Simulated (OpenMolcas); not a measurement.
# Na2 (SMILES [Na][Na]): levels of theory compared

We compute a comparison of 3 runs (CCSD(T)/ANO-S-VDZ, CCSD(T)/ANO-S-VDZP, CCSD(T)/ANO-S-VTZP) of Na2. 

The results are computed with OpenMolcas 26.06.

1 further run of the same task is left out (it didn't finish).

**1. The molecule**

Na2: 2 atoms, total charge 0, spin state singlet. SMILES: `[Na][Na]`. Geometry: a GFN2-xTB relaxation, a rough one for these elements and not checked as a minimum.

Bond lengths: Na1–Na2 2.737 Å.

**2. The energy at CCSD(T)/ANO-S-VDZ (run 1)**

File struct.xyz:

```xyz
2

Na     0.000000     0.000000     0.000000
Na     0.000000     0.000000     2.736820
```

File job.inp:

```
&gateway
 coord=struct.xyz
 basis=ANO-S-VDZ
 group=NoSym

&seward

&scf
 prorbitals=1 1

&rasscf
 fileorb=$Project.ScfOrb
 spin=1
 nactel=0 0 0
 inactive=11
 ras2=0
 outorbitals=Canonical
 orblisting=Nothing

&motra
 jobiph
 frozen=2

&ccsdt
 cct
 triples=2
 iterations=50
 extrapolation=5 4
```

Launch:

```sh
$ export MOLCAS_MEM=1860
$ pymolcas job.inp > job.log
```

Output:

```text
--- Start Module: gateway ---
[...]
--- Stop Module: gateway /rc=_RC_ALL_IS_WELL_ ---
[...]
      Basis functions           26
[...]
       Convergence after   7 Iterations
[...]
::    Total SCF energy                               -323.6997836741
[...]
      Total spin, S                                     0.0000000000
[...]
      Number of active orbitals                  0
[...]
      Spin quantum number                      0.0
[...]
      Active orbitals                            0
[...]
      Number of CSFs                             1
[...]
      Number of root(s) required                 1
[...]
      Convergence after  4 iterations
[...]
      Natural orbitals and occupation numbers for root  1
      ************************************************************************************************************************
      *                                                    Final results                                                     *
      ************************************************************************************************************************
[...]
::    RASSCF root number  1 Total energy:   -323.69978367
[...]
      Total electronic charge=   22.000000
      Total            charge=   -0.000000
[...]
      Dipole Moment (debye):
      Origin of the operator (angstrom)=    0.0000    0.0000    1.3684
                   X= -4.9808E-16               Y=  1.7444E-15               Z=  1.5150E-13           Total=  1.5152E-13
      Quadrupole Moment (debye*angstrom):
[...]
--- Start Module: motra ---
[...]
--- Stop Module: motra /rc=_RC_ALL_IS_WELL_ ---
--- Start Module: ccsdt ---
[...]
      Convergence after                    14  Iterations
      Total energy (diff) :    -323.73149277      -0.00000004
[...]
 METHOD                       : CCSD+T(CCSD)+<T3(1)WT1> = CCSD(T)
[...]
       CCSD     =      -323.7314927707618
[...]
```

Wall time 3.9 s (1 thread of AMD EPYC 7R43 (Zen 3), shared host); peak memory 0.37 GiB.

**3. A single-point energy at CCSD(T)/ANO-S-VDZP (run 2)**

struct.xyz is that of step 2.

File job.input:

```
* Na2 CCSD(T)

&GATEWAY
  Coord=struct.xyz
  Basis=ANO-S-VDZP
  Group=NoSym

&SEWARD

&SCF
  PrOrbitals=1 1

&RASSCF
  FileOrb=$Project.ScfOrb
  Spin=1
  Nactel=0 0 0
  Inactive=11
  Ras2=0
  OutOrbitals=Canonical
  OrbListing=Nothing

&MOTRA
  JobIph
  Frozen=2

&CCSDT
  CCT
  Triples=2
  Iterations=50
  Extrapolation=5 4
```

Launch:

```sh
$ export MOLCAS_MEM=1860
$ pymolcas job.input > job.log
```

Output:

```text
--- Start Module: gateway ---
[...]
--- Stop Module: gateway /rc=_RC_ALL_IS_WELL_ ---
[...]
      Basis functions           36
[...]
       Convergence after   7 Iterations
[...]
::    Total SCF energy                               -323.6998971813
[...]
      Total spin, S                                     0.0000000000
[...]
      Number of active orbitals                  0
[...]
      Spin quantum number                      0.0
[...]
      Active orbitals                            0
[...]
      Number of CSFs                             1
[...]
      Number of root(s) required                 1
[...]
      Convergence after  4 iterations
[...]
      Natural orbitals and occupation numbers for root  1
      ************************************************************************************************************************
      *                                                    Final results                                                     *
      ************************************************************************************************************************
[...]
::    RASSCF root number  1 Total energy:   -323.69989718
[...]
      Total electronic charge=   22.000000
      Total            charge=   -0.000000
[...]
      Dipole Moment (debye):
      Origin of the operator (angstrom)=    0.0000    0.0000    1.3684
                   X= -9.2761E-16               Y=  5.4967E-15               Z=  1.1626E-13           Total=  1.1640E-13
      Quadrupole Moment (debye*angstrom):
[...]
--- Start Module: motra ---
[...]
--- Stop Module: motra /rc=_RC_ALL_IS_WELL_ ---
--- Start Module: ccsdt ---
[...]
      Convergence after                    12  Iterations
      Total energy (diff) :    -323.73559828      -0.00000002
[...]
 METHOD                       : CCSD+T(CCSD)+<T3(1)WT1> = CCSD(T)
[...]
       CCSD     =      -323.7355982782948
[...]
```

Wall time 4.2 s (1 thread of AMD EPYC 7R43 (Zen 3), shared host); peak memory 0.37 GiB.

**4. The energy at CCSD(T)/ANO-S-VTZP (run 3)**

struct.xyz is that of step 3.

File job.input:

```
&GATEWAY
  COORD=struct.xyz
  BASIS=ANO-S-VTZP
  GROUP=NoSym

&SEWARD

&SCF
  PRORBITALS=1 1

&RASSCF
  FILEORB=$Project.ScfOrb
  SPIN=1
  NACTEL=0 0 0
  INACTIVE=11
  RAS2=0
  OUTORBITALS=Canonical
  ORBLISTING=Nothing

&MOTRA
  JOBIPH
  FROZEN=2

&CCSDT
  CCT
  TRIPLES=2
  ITERATIONS=50
  EXTRAPOLATION=5 4
```

Launch:

```sh
$ export MOLCAS_MEM=1860
$ pymolcas job.input > job.log
```

Output:

```text
--- Start Module: gateway ---
[...]
--- Stop Module: gateway /rc=_RC_ALL_IS_WELL_ ---
[...]
      Basis functions           54
[...]
       Convergence after   8 Iterations
[...]
::    Total SCF energy                               -323.7003372656
[...]
      Total spin, S                                     0.0000000000
[...]
      Number of active orbitals                  0
[...]
      Spin quantum number                      0.0
[...]
      Active orbitals                            0
[...]
      Number of CSFs                             1
[...]
      Number of root(s) required                 1
[...]
      Convergence after  4 iterations
[...]
      Natural orbitals and occupation numbers for root  1
      ************************************************************************************************************************
      *                                                    Final results                                                     *
      ************************************************************************************************************************
[...]
::    RASSCF root number  1 Total energy:   -323.70033727
[...]
      Total electronic charge=   22.000000
      Total            charge=   -0.000000
[...]
      Dipole Moment (debye):
      Origin of the operator (angstrom)=    0.0000    0.0000    1.3684
                   X=  3.2569E-15               Y= -2.5274E-15               Z=  3.5669E-13           Total=  3.5671E-13
      Quadrupole Moment (debye*angstrom):
[...]
--- Start Module: motra ---
[...]
--- Stop Module: motra /rc=_RC_ALL_IS_WELL_ ---
--- Start Module: ccsdt ---
[...]
      Convergence after                    12  Iterations
      Total energy (diff) :    -323.86663875       0.00000010
[...]
 METHOD                       : CCSD+T(CCSD)+<T3(1)WT1> = CCSD(T)
[...]
       CCSD     =      -323.8666387493751
[...]
```

Wall time 7.5 s (1 thread of AMD EPYC 7R43 (Zen 3), shared host); peak memory 0.39 GiB.

**5. The series**

| run | level | energy (Eh) | dipole moment (D) of the reference | HOMO energy (eV) | LUMO energy (eV) | wall time |
| --- | --- | --- | --- | --- | --- | --- |
| 1 | CCSD(T)/ANO-S-VDZ | -323.731871 | 0.00 | -4.68 | 0.35 | 3.9 s |
| 2 | CCSD(T)/ANO-S-VDZP | -323.736083 | 0.00 | -4.68 | 0.35 | 4.2 s |
| 3 | CCSD(T)/ANO-S-VTZP | -323.870229 | 0.00 | -4.67 | 0.24 | 7.5 s |

**6. What came out**

```
                                          quantity          value
                               run 3: total energy  -323.87023 Eh
         run 3: dipole moment (mean-field density)         0.00 D
        run 3: HOMO energy (Hartree–Fock orbitals)       -4.67 eV
        run 3: LUMO energy (Hartree–Fock orbitals)        0.24 eV
      run 3: HOMO–LUMO gap (Hartree–Fock orbitals)        4.92 eV
run 3: correlation energy (2 core orbitals frozen)     -169.9 mEh
                             run 3: (T) correction      -3.59 mEh
```

Over the runs the total energy spans 3.765 eV. All runs together took 16 s, the longest 7.5 s.
